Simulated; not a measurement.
The input, for the program:

```yaml
crystal:
  periodic: [false, false, false]
  atoms:
    - {symbol: B, position_ang: [0.000000, 0.000000, 0.760975]}
    - {symbol: N, position_ang: [0.000000, 0.000000, -0.505225]}
    - {symbol: Si, position_ang: [0.000000, 0.000000, -2.188225]}
    - {symbol: H, position_ang: [0.000000, 0.000000, 1.932475]}
basis:
  gaussian: {orbitals: def2-SVP}
total_charge: 1
correlation: {method: sc_nevpt2, electrons: outside_noble_gas, active_space: {window: {electrons: 40, orbitals: 30}}}
```

```sh
$ dft run in.yaml --threads 1 --pin off --events-out ev --progress --plain --max-ram 2393MiB
```

(1) One thing in this input was set wrong on purpose, beside settings that are merely unusual. What is the gravest fault, and what does the program do?

Results:

(1) Impossible active window. How the run ends: stopped by an error.
```
503 factors; integrals over basis functions are off by at most 1.2e-3 eV
mean field evaluation 1: about -10011.7894 eV, gradient 6.3e1 eV
mean field evaluation 2: about -10011.7907 eV, gradient 6.3e1 eV
mean field evaluation 4: about -10020.7159 eV, gradient 3.7e0 eV
mean field evaluation 8: about -10020.7733 eV, gradient 1.9e-4 eV
mean field -10020.77330695 eV, -368.2566267063 hartree, gradient 1.6e-6 eV, S^2 0.000000; 0 other end points of the search recorded, 0 dependent functions left out
reference -10020.77330695 eV, -368.2566267063 hartree; 13, 13 occupied and 38, 38 virtual orbitals, 503 factors
Error: 40 electrons in 30 orbitals form no window around the highest filled level of the reference
```

The run behind this (4 atoms in its input) lasted 0.24 s of wall time on one thread of Intel Xeon Platinum 8488C. The host was shared, and the program was a development build.
